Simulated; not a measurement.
Input (PBE-QIDH/def2-TZVPD):

Input:
```yaml
crystal:
  periodic: [false, false, false]
  atoms:
    - {symbol: P, position_ang: [0.00056199, 0.07657355, 0.08927023]}
    - {symbol: H, position_ang: [1.02683735, -0.58960829, -0.66288796]}
    - {symbol: H, position_ang: [-1.03526727, -0.55899489, -0.67616545]}
basis:
  gaussian:
    orbitals: def2-TZVPD
hamiltonian:
  xc: {name: PBE-QIDH}
total_charge: -1
magnetization: {spin_polarized: false}
correlation: {electrons: outside_noble_gas}
```

Output:

```
Functional definition: PBE-QIDH
integrals: 0.01 GiB planned
415 factors; integrals over basis functions are off by at most 5.3e-4 eV
mean field: 0.12 GiB planned
mean field evaluation 1: about -9313.0941 eV, gradient 8.2e0 eV
mean field evaluation 2: about -9313.0955 eV, gradient 8.2e0 eV
mean field evaluation 4: about -9313.3953 eV, gradient 8.0e-1 eV
mean field evaluation 8: about -9313.3993 eV, gradient 9.2e-3 eV
mean field evaluation 16: about -9313.3993 eV, gradient 1.5e-6 eV
mean field -9313.39930881 eV, -342.2611117499 hartree, gradient 1.5e-6 eV, S^2 0.000000; 0 other end points of the search recorded, 0 dependent functions left out
5 core orbitals not correlated
reference -9313.39931726 eV, -342.2611120604 hartree; 4, 4 occupied and 52, 52 virtual orbitals, 415 factors
second order -5.29520240 eV of doubles, -0.00000000 eV of singles
Total energy: -9315.16438473 eV, -342.3259770935 hartree
```
